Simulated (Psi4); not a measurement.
# Si2H5Cl (SMILES [SiH3][SiH2]Cl): revPBE/cc-pVDZ

What is the energy change on altering one bond length of Si2H5Cl at revPBE/cc-pVDZ? 

The calculation is run with Psi4 1.11.

1 further run of the same task is left out (set aside as unsound or not needed).

## Step 1: The system as given

Si2H5Cl has 8 atoms, charge 0, and is taken as a singlet. As SMILES, `[SiH3][SiH2]Cl`. The shape is that of a PBE0-D4/def2-TZVP optimisation.

Bond lengths: Si1–Si2 2.338 Å, Si2–Cl3 2.065 Å, Si1–H4 1.488 Å, Si1–H5 1.486 Å, Si1–H6 1.486 Å, Si2–H7 1.485 Å, Si2–H8 1.485 Å. Some angles: Si1–Si2–Cl3 108.7°, Si1–Si2–H7 111.9°, Si1–Si2–H8 111.8°, Cl3–Si2–H7 107.7°, Cl3–Si2–H8 107.7°, Si2–Si1–H4 109.6°, Si2–Si1–H5 109.6°, Si2–Si1–H6 109.6°, H7–Si2–H8 108.8°, H4–Si1–H5 109.3°.

## Step 2: Energy and forces at revPBE/cc-pVDZ

The input, clh5si2.in:

```
memory 2.2 GB

molecule molecule1 {
  Si    -1.33509151     1.66636050    -0.73756011
  Si     1.08356896    -1.77407489     0.61586174
  Cl     4.59505804    -0.47791174     1.71587132
  H     -3.87960773     0.77497668    -1.53634734
  H     -0.06481761     2.91150104    -2.91017823
  H     -1.61477097     3.50676477     1.36457123
  H     -0.07899055    -3.06664756     2.81833754
  H      1.46869514    -3.64887217    -1.43600288
  units bohr
  symmetry c1
}

set {
  basis cc-pVDZ
  puream true
  e_convergence 1e-09
  d_convergence 1e-08
  scf_type pk
  dft_radial_points 99
  dft_spherical_points 590
}

energy_value = gradient("revpbe")
print_variables()
```

Command:

```bash
$ psi4 -n 1 clh5si2.in clh5si2.out
```

clh5si2.out:

```text
Psi4 1.11 release

gradient() will perform analytic gradient computation.

   => Loading Basis Set <=

    Name: CC-PVDZ
    Role: ORBITAL
    Keyword: BASIS

         ---------------------------------------------------------
                                   SCF
                              RKS Reference
                        1 Threads,   2098 MiB Core
         ---------------------------------------------------------

  ==> Geometry <==

    Molecular point group: c1
    Full point group: C1

    Geometry (in Bohr), charge = 0, multiplicity = 1:

       Center              X                  Y                   Z               Mass
    ------------   -----------------  -----------------  -----------------  -----------------
         SI          -2.892429049465     1.866899419150    -1.309499862221    27.976926534650
         SI          -0.473768579465    -1.573535970850     0.043921987779    27.976926534650
         CL           3.037720500535    -0.277372820850     1.143931567779    34.968852682000
         H           -5.436945269465     0.975515599150    -2.108287092221     1.007825032230
         H           -1.622155149465     3.112039959150    -3.482117982221     1.007825032230
         H           -3.172108509465     3.707303689150     0.792631477779     1.007825032230
         H           -1.636328089465    -2.866108640850     2.246397787779     1.007825032230
         H           -0.088642399465    -3.448333250850    -2.007942632221     1.007825032230

  Running in c1 symmetry.

  Rotational constants: A =      0.35916  B =      0.07559  C =      0.06531 [cm^-1]
  Rotational constants: A =  10767.33381  B =   2266.20699  C =   1957.86161 [MHz]
  Nuclear repulsion =  191.508261892085386

  Charge       = 0
  Multiplicity = 1
  Electrons    = 50
  Nalpha       = 25
  Nbeta        = 25

  ==> Algorithm <==

  SCF Algorithm Type is PK.
  DIIS enabled.
  MOM disabled.
  Fractional occupation disabled.
  Guess Type is SAD.
  Energy threshold   = 1.00e-09
  Density threshold  = 1.00e-08
  Integral threshold = 1.00e-12

  ==> Primary Basis <==

  Basis Set: CC-PVDZ
    Blend: CC-PVDZ
    Number of shells: 39
    Number of basis functions: 79
    Number of Cartesian functions: 82
    Spherical Harmonics?: true
    Max angular momentum: 2

  ==> DFT Potential <==

   => LibXC <=

    Version 7.1.2

   => Composite Functional: REVPBE <=

    revPBE GGA Exchange-Correlation Functional

    Deriv               =              1
    GGA                 =           TRUE
    Meta                =          FALSE

    Exchange Hybrid     =          FALSE
    MP2 Hybrid          =          FALSE

   => Exchange Functionals <=

    1.0000   XC_GGA_X_PBE_R

   => Correlation Functionals <=

    1.0000     XC_GGA_C_PBE

   => LibXC Density Thresholds  <==

    XC_GGA_C_PBE:  1.00E-12
    XC_GGA_X_PBE_R:  1.00E-15

   => Molecular Quadrature <=

    Radial Scheme          =       TREUTLER
    Pruning Scheme         =           NONE
    Nuclear Scheme         =       TREUTLER

    Blocking Scheme        =         OCTREE
    BS radius alpha        =              1
    Pruning alpha          =              1
    Radial Points          =             99
    Spherical Points       =            590
    Total Points           =         441086
    Total Blocks           =           3180
    Max Points             =            256
    Max Functions          =             79
    Weights Tolerance      =       1.00E-15

  ==> Integral Setup <==

  Using in-core PK algorithm.
   Calculation information:
      Number of atoms:                   8
      Number of AO shells:              39
      Number of primitives:            175
      Number of atomic orbitals:        82
      Number of basis functions:        79

      Integral cutoff                 1.00e-12
      Number of threads:                 1

  Performing in-core PK
  Using 9988760 doubles for integral storage.
  We computed 292983 shell quartets total.
  Whereas there are 304590 unique shell quartets.

  ==> DiskJK: Disk-Based J/K Matrices <==

    J tasked:                  Yes
    K tasked:                   No
    wK tasked:                  No
    Memory [MiB]:              703
    Schwarz Cutoff:          1E-12

  Cached 100.0% of DFT collocation blocks in 0.850 [GiB].

  Minimum eigenvalue in the overlap matrix is 6.8108812394E-03.
  Reciprocal condition number of the overlap matrix is 1.6518062943E-03.
    Using symmetric orthogonalization.

  ==> Pre-Iterations <==

  SCF Guess: Superposition of Atomic Densities via on-the-fly atomic UHF (no occupation information).

   -------------------------
    Irrep   Nso     Nmo
   -------------------------
     A         79      79
   -------------------------
    Total      79      79
   -------------------------

  ==> Iterations <==

                        Total Energy        Delta E     RMS |[F,P]|

   @RKS iter SAD: -1041.72093438458069   -1.04172e+03   0.00000e+00
   @RKS iter   1: -1041.93619894211520   -2.15265e-01   3.83706e-03 ADIIS/DIIS
   @RKS iter   2: -1041.96539181908452   -2.91929e-02   3.21135e-03 ADIIS/DIIS
   @RKS iter   3: -1042.01100484992003   -4.56130e-02   7.13174e-04 ADIIS/DIIS
   @RKS iter   4: -1042.01320351314098   -2.19866e-03   1.66659e-04 ADIIS/DIIS
   @RKS iter   5: -1042.01331824330509   -1.14730e-04   3.16149e-05 DIIS
   @RKS iter   6: -1042.01332285074545   -4.60744e-06   8.98011e-06 DIIS
   @RKS iter   7: -1042.01332326360625   -4.12861e-07   1.88622e-06 DIIS
   @RKS iter   8: -1042.01332328240005   -1.87938e-08   3.90215e-07 DIIS
   @RKS iter   9: -1042.01332328310468   -7.04631e-10   1.40013e-07 DIIS
   @RKS iter  10: -1042.01332328319063   -8.59472e-11   1.57153e-08 DIIS
   @RKS iter  11: -1042.01332328319199   -1.36424e-12   4.66274e-09 DIIS
  Energy and wave function converged.

  ==> Post-Iterations <==

   Electrons on quadrature grid:
      Ntotal   =   49.9999999806 ; deviation = -1.945e-08

    Orbital Energies [Eh]
    ---------------------

    Doubly Occupied:

       1A   -100.683512     2A    -65.475384     3A    -65.442393
       4A     -9.173342     5A     -6.989684     6A     -6.982102
       7A     -6.982070     8A     -5.097213     9A     -5.068526
      10A     -3.505727    11A     -3.501398    12A     -3.501352
      13A     -3.474141    14A     -3.473820    15A     -3.473700
      16A     -0.752892    17A     -0.518884    18A     -0.462271
      19A     -0.353413    20A     -0.345414    21A     -0.319899
      22A     -0.314662    23A     -0.310031    24A     -0.273849
      25A     -0.254138

    Virtual:

      26A     -0.040449    27A     -0.013191    28A     -0.002395
      29A      0.027348    30A      0.036038    31A      0.046978
      32A      0.055341    33A      0.189210    34A      0.222343
      35A      0.228802    36A      0.237389    37A      0.244560
      38A      0.247780    39A      0.263786    40A      0.266807
      41A      0.309760    42A      0.389619    43A      0.399141
      44A      0.401404    45A      0.411028    46A      0.418756
      47A      0.442319    48A      0.458486    49A      0.487921
      50A      0.539275    51A      0.566785    52A      0.575025
      53A      0.615621    54A      0.656329    55A      0.691199
      56A      0.718755    57A      0.764627    58A      0.772214
      59A      0.787964    60A      0.820659    61A      0.850965
      62A      0.859488    63A      0.867844    64A      1.160096
      65A      1.191511    66A      1.248560    67A      1.304814
      68A      1.308053    69A      1.420017    70A      1.443308
      71A      1.444002    72A      1.546861    73A      1.573853
      74A      1.573995    75A      1.775496    76A      1.823316
      77A      1.861199    78A      1.924143    79A      1.969205

    Final Occupation by Irrep:
              A
    DOCC [    25 ]
    NA   [    25 ]
    NB   [    25 ]

  @RKS Final Energy: -1042.01332328319199

   => Energetics <=

    Nuclear Repulsion Energy =            191.5082618920853861
    One-Electron Energy =               -1822.4687599954077086
    Two-Electron Energy =                 660.6884671927263071
    DFT Exchange-Correlation Energy =     -71.7412923725960212
    Empirical Dispersion Energy =           0.0000000000000000
    VV10 Nonlocal Energy =                  0.0000000000000000
    Total Energy =                      -1042.0133232831919941

Computation Completed

Properties will be evaluated at   0.000000,   0.000000,   0.000000 [a0]

Properties computed using the SCF density matrix

 Multipole Moments:

 ------------------------------------------------------------------------------------
     Multipole            Electronic (a.u.)      Nuclear  (a.u.)        Total (a.u.)
 ------------------------------------------------------------------------------------

 L = 1.  Multiply by 2.5417464519 to convert [e a0] to [Debye]
 Dipole X            :          6.9434454           -7.4416977           -0.4982523
 Dipole Y            :         -0.9550518            0.8721677           -0.0828841
 Dipole Z            :          2.6609685           -2.8305720           -0.1696035
 Magnitude           :                                                    0.5328137

 ------------------------------------------------------------------------------------

	total time  =         35 seconds =       0.58 minutes

         ------------------------------------------------------------
                                   SCF GRAD
         ------------------------------------------------------------

  ==> Geometry <==

    Molecular point group: c1
    Full point group: C1

    Geometry (in Bohr), charge = 0, multiplicity = 1:

       Center              X                  Y                   Z               Mass
    ------------   -----------------  -----------------  -----------------  -----------------
         SI          -2.892429049465     1.866899419150    -1.309499862221    27.976926534650
         SI          -0.473768579465    -1.573535970850     0.043921987779    27.976926534650
         CL           3.037720500535    -0.277372820850     1.143931567779    34.968852682000
         H           -5.436945269465     0.975515599150    -2.108287092221     1.007825032230
         H           -1.622155149465     3.112039959150    -3.482117982221     1.007825032230
         H           -3.172108509465     3.707303689150     0.792631477779     1.007825032230
         H           -1.636328089465    -2.866108640850     2.246397787779     1.007825032230
         H           -0.088642399465    -3.448333250850    -2.007942632221     1.007825032230

  Nuclear repulsion =  191.508261892085386

  ==> Basis Set <==

  Basis Set: CC-PVDZ
    Blend: CC-PVDZ
    Number of shells: 39
    Number of basis functions: 79
    Number of Cartesian functions: 82
    Spherical Harmonics?: true
    Max angular momentum: 2

  ==> DirectJKGrad: Integral-Direct SCF Gradients <==

    Gradient:                    1
    J tasked:                  Yes
    K tasked:                   No
    wK tasked:                  No
    Integrals threads:           1
    Schwarz Cutoff:          1E-12

  ==> DFT Potential <==

   => LibXC <=

    Version 7.1.2

   => Composite Functional: REVPBE <=

    revPBE GGA Exchange-Correlation Functional

    Deriv               =              1
    GGA                 =           TRUE
    Meta                =          FALSE

    Exchange Hybrid     =          FALSE
    MP2 Hybrid          =          FALSE

   => Exchange Functionals <=

    1.0000   XC_GGA_X_PBE_R

   => Correlation Functionals <=

    1.0000     XC_GGA_C_PBE

   => LibXC Density Thresholds  <==

    XC_GGA_C_PBE:  1.00E-12
    XC_GGA_X_PBE_R:  1.00E-15

   => Molecular Quadrature <=

    Radial Scheme          =       TREUTLER
    Pruning Scheme         =           NONE
    Nuclear Scheme         =       TREUTLER

    Blocking Scheme        =         OCTREE
    BS radius alpha        =              1
    Pruning alpha          =              1
    Radial Points          =             99
    Spherical Points       =            590
    Total Points           =         441086
    Total Blocks           =           3180
    Max Points             =            256
    Max Functions          =             79
    Weights Tolerance      =       1.00E-15

  -Total Gradient:
     Atom            X                  Y                   Z
    ------   -----------------  -----------------  -----------------
       1       -0.000774862531     0.001811125080    -0.000532311947
       2        0.010657316969     0.001070285838     0.003733249179
       3       -0.017678524451    -0.006095801585    -0.005596643736
       4        0.007541454897     0.002363733973     0.002404045104
       5       -0.003528861044    -0.003750145826     0.006344963290
       6        0.000945593288    -0.005450702541    -0.006002256040
       7        0.003800780038     0.004126062161    -0.006712670113
       8       -0.000961238350     0.005928245324     0.006361826655

	total time  =         61 seconds =       1.02 minutes

  Variable Map:
  ----------------------------------------------------------------------------
  "CURRENT ENERGY"              =>   -1042.013323283192
  "CURRENT REFERENCE ENERGY"    =>   -1042.013323283192
  "DD SOLVATION ENERGY"         =>       0.000000000000
  "DFT FUNCTIONAL TOTAL ENERGY" =>   -1042.013323283192
  "DFT TOTAL ENERGY"            =>   -1042.013323283192
  "DFT VV10 ENERGY"             =>       0.000000000000
  "DFT XC ENERGY"               =>     -71.741292372596
  "GRID ELECTRONS ALPHA"        =>      24.999999990276
  "GRID ELECTRONS BETA"         =>      24.999999990276
  "GRID ELECTRONS TOTAL"        =>      49.999999980553
  "NUCLEAR REPULSION ENERGY"    =>     191.508261892085
  "ONE-ELECTRON ENERGY"         =>   -1822.468759995408
  "PCM POLARIZATION ENERGY"     =>       0.000000000000
  "PE ENERGY"                   =>       0.000000000000
  "SCF ITERATION ENERGY"        =>   -1042.013323283192
  "SCF ITERATIONS"              =>      11.000000000000
  "SCF TOTAL ENERGY"            =>   -1042.013323283192
  "TWO-ELECTRON ENERGY"         =>     660.688467192726
  "XC GRID RADIAL POINTS"       =>      99.000000000000
  "XC GRID SPHERICAL POINTS"    =>     590.000000000000
  "XC GRID TOTAL POINTS"        =>  441086.000000000000

  Array Variable Map:
  ----------------------------------------------------------------------------
  "CURRENT DIPOLE"              =>      -0.498252290764 ... -0.169603549452 1 by 3
  "CURRENT GRADIENT"            =>      -0.000774862531 ... 0.006361826655 8 by 3
  "DFT TOTAL GRADIENT"          =>      -0.000774862531 ... 0.006361826655 8 by 3
  "SCF DIPOLE"                  =>      -0.498252290764 ... -0.169603549452 1 by 3
  "SCF TOTAL ENERGIES"          =>   -1041.720934384581 ... -1042.013323283192 1 by 12
  "SCF TOTAL GRADIENT"          =>      -0.000774862531 ... 0.006361826655 8 by 3

    Psi4 run time: 0:01:36.24
```

Wall time 98 s (1 thread of Intel Xeon Platinum 8259CL at 2.50GHz (Skylake/Cascade Lake), shared host); peak memory 1.3 GiB.

(Continued in part 2 of 2.)
